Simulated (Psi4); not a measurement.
# [NO2]+ (SMILES O=[N+]=O): PBE/def2-TZVPPD

What is the vertical singlet–triplet gap of [NO2]+ at PBE/def2-TZVPPD? 

The results are computed with Psi4 1.11.

**1. The system as given**

[NO2]+ has 3 atoms, charge +1, and is taken as a singlet. As SMILES, `O=[N+]=O`. Geometry: relaxed at PBE0-D4/def2-TZVP.

Bond lengths: O1–N2 1.110 Å, N2–O3 1.110 Å. Angles: O1–N2–O3 180.0°.

**2. A single-point energy at PBE/def2-TZVPPD**

Input file no2.json:

```json
{
  "schema_name": "qcschema_input",
  "schema_version": 1,
  "molecule": {
    "schema_name": "qcschema_molecule",
    "schema_version": 2,
    "symbols": ["O", "N", "O"],
    "geometry": [-1.08277527, 1.75181391, -0.3960488, -1.89e-05, -1.89e-05, 0.0, 1.08279417, -1.75179501, 0.3960488],
    "molecular_charge": 1,
    "molecular_multiplicity": 1,
    "fix_symmetry": "c1",
    "fix_com": true,
    "fix_orientation": true
  },
  "driver": "energy",
  "model": {
    "method": "pbe",
    "basis": "def2-TZVPPD"
  },
  "keywords": {
    "puream": true,
    "e_convergence": 1e-09,
    "d_convergence": 1e-08,
    "scf_type": "pk",
    "dft_radial_points": 99,
    "dft_spherical_points": 590
  }
}
```

The run is started by

```
$ psi4 --qcschema no2.json -n 1 --memory 1600MB
```

stdout:

```text
[...]
  Running in c1 symmetry.
[...]
  Nuclear repulsion =   68.664162361828446
[...]
  Multiplicity = 1
[...]
  Nalpha       = 11
  Nbeta        = 11
[...]
    Number of basis functions: 117
[...]
   @RKS iter   1:  -204.57912487450213    5.34199e-01   3.59970e-03 ADIIS/DIIS
[...]
   @RKS iter   9:  -204.63424917667379   -4.63274e-11   3.10504e-09 DIIS
[...]
    Orbital Energies [Eh]
    ---------------------
    Doubly Occupied:
       1A    -19.264220     2A    -19.264174     3A    -14.626224
       4A     -1.619639     5A     -1.520456     6A     -0.935468
       7A     -0.926078     8A     -0.926078     9A     -0.877127
      10A     -0.716894    11A     -0.716894
[...]
  @RKS Final Energy:  -204.63424917667379
   => Energetics <=
    Nuclear Repulsion Energy =             68.6641623618284456
    One-Electron Energy =                -407.0494809819866191
    Two-Electron Energy =                 157.2116015571137950
    DFT Exchange-Correlation Energy =     -23.4605321136294194
    Empirical Dispersion Energy =           0.0000000000000000
    VV10 Nonlocal Energy =                  0.0000000000000000
    Total Energy =                       -204.6342491766737908
[...]
 Multipole Moments:
 ------------------------------------------------------------------------------------
     Multipole            Electronic (a.u.)      Nuclear  (a.u.)        Total (a.u.)
 ------------------------------------------------------------------------------------
 L = 1.  Multiply by 2.5417464519 to convert [e a0] to [Debye]
 Dipole X            :         -0.0000192            0.0000189           -0.0000003
 Dipole Y            :         -0.0000365            0.0000189           -0.0000176
 Dipole Z            :          0.0000024            0.0000000            0.0000024
 Magnitude           :                                                    0.0000178
[...]
```

The result, in JSON:

```text
{
 "driver": "energy",
 "model": {
  "method": "pbe",
  "basis": "def2-TZVPPD"
 },
 "success": true,
 "return_result": -204.6342491766738,
 "properties": {
  "calcinfo_nbasis": 117,
  "calcinfo_nmo": 117,
  "calcinfo_nalpha": 11,
  "calcinfo_nbeta": 11,
  "calcinfo_natom": 3,
  "nuclear_repulsion_energy": 68.66416236182845,
  "return_energy": -204.6342491766738,
  "scf_one_electron_energy": -407.0494809819866,
  "scf_two_electron_energy": 157.2116015571138,
  "scf_xc_energy": -23.46053211362942,
  "scf_dipole_moment": [-3.451265240261847e-07, -1.759342642815298e-05, 2.409932426949979e-06],
  "scf_total_energy": -204.6342491766738,
  "scf_iterations": 9
 }
}
```

Run time: 8.1 s. Hardware: 1 thread of Intel Xeon 6975P-C (Granite Rapids), shared host; peak memory 0.68 GiB.

**3. The triplet: energy and gradient at UPBE/def2-TZVPPD**

Input file calc.py:

```python
import psi4

psi4.set_memory(1600000000)
psi4.set_num_threads(1)
psi4.set_output_file('no2.out', False)

mol = psi4.geometry("""
1 3
O     -0.572980     0.927020    -0.209580
N     -0.000010    -0.000010     0.000000
O      0.572990    -0.927010     0.209580
units angstrom
symmetry c1
no_reorient
no_com
""")

options = {'basis': 'def2-TZVPPD', 'reference': 'uks', 'puream': True, 'e_convergence': 1e-09, 'd_convergence': 1e-08, 'scf_type': 'pk', 'dft_radial_points': 99, 'dft_spherical_points': 590, 'maxiter': 100}
psi4.set_options(options)

result = psi4.gradient('PBE')
print('gradient / Eh bohr^-1')
print(result.np.round(6))
```

The run is started by

```
$ python calc.py
```

no2.out:

```text
[...]
  Running in c1 symmetry.
[...]
  Nuclear repulsion =   68.664162171166467
[...]
  Multiplicity = 3
[...]
  Nalpha       = 12
  Nbeta        = 10
[...]
    Number of basis functions: 117
[...]
   @UKS iter   1:  -204.37570482633015    7.37618e-01   2.12552e-03 DIIS/ADIIS
[...]
   @UKS iter  10:  -204.39392153587818   -5.09033e-11   9.81547e-09 DIIS
[...]
   @S^2 Observed:                2.003137115E+00
[...]
    Orbital Energies [Eh]
    ---------------------
    Alpha Occupied:
       1A    -19.282677     2A    -19.282625     3A    -14.534485
       4A     -1.622258     5A     -1.530603     6A     -0.950741
       7A     -0.945588     8A     -0.917338     9A     -0.889496
      10A     -0.773801    11A     -0.731847    12A     -0.465856
    Alpha Virtual:
      13A     -0.430865    14A     -0.314562    15A     -0.142578
      16A     -0.141392    17A     -0.137670    18A     -0.124283
      19A     -0.081732    20A     -0.065662    21A     -0.060476
      22A     -0.024718    23A     -0.024282    24A      0.009936
      25A      0.074774    26A      0.131365    27A      0.134893
[...]
  @UKS Final Energy:  -204.39392153587818
   => Energetics <=
    Nuclear Repulsion Energy =             68.6641621711664669
    One-Electron Energy =                -406.9926652469281976
    Two-Electron Energy =                 157.4736786903715142
    DFT Exchange-Correlation Energy =     -23.5390971504879651
    Empirical Dispersion Energy =           0.0000000000000000
    VV10 Nonlocal Energy =                  0.0000000000000000
    Total Energy =                       -204.3939215358781780
[...]
 Multipole Moments:
 ------------------------------------------------------------------------------------
     Multipole            Electronic (a.u.)      Nuclear  (a.u.)        Total (a.u.)
 ------------------------------------------------------------------------------------
 L = 1.  Multiply by 2.5417464519 to convert [e a0] to [Debye]
 Dipole X            :         -0.0000269            0.0000189           -0.0000080
 Dipole Y            :         -0.0000172            0.0000189            0.0000017
 Dipole Z            :         -0.0000033            0.0000000           -0.0000033
 Magnitude           :                                                    0.0000088
[...]
  -Total Gradient:
     Atom            X                  Y                   Z
    ------   -----------------  -----------------  -----------------
       1        0.122763855669    -0.198619968508     0.044905197974
       2        0.000014664188    -0.000015604875     0.000001329073
       3       -0.122778521196     0.198635572296    -0.044906527075
[...]
```

Standard output:

```text
gradient / Eh bohr^-1
[[ 1.22764e-01 -1.98620e-01  4.49050e-02]
 [ 1.50000e-05 -1.60000e-05  1.00000e-06]
 [-1.22779e-01  1.98636e-01 -4.49070e-02]]
```

Wall time 19 s (1 thread of Intel Xeon 6975P-C (Granite Rapids), shared host); peak memory 0.67 GiB.

**4. Results**

Level: PBE/def2-TZVPPD.

| quantity | value |
| --- | --- |
| singlet: total energy | -204.63425 Eh |
| singlet: HOMO energy | -19.51 eV |
| singlet: LUMO energy | -11.91 eV |
| singlet: HOMO–LUMO gap | 7.60 eV |
| triplet: total energy | -204.39392 Eh |
| triplet: HOMO energy (highest over α and β) | -12.68 eV |
| triplet: ⟨S²⟩ | 2.003 |
| triplet: largest force on an atom | 12.228 eV/Å |
| vertical energy of the triplet above the singlet | 6.540 eV |

**Reading.** At this shape the triplet lies 6.54 eV (151 kcal/mol) above the singlet.
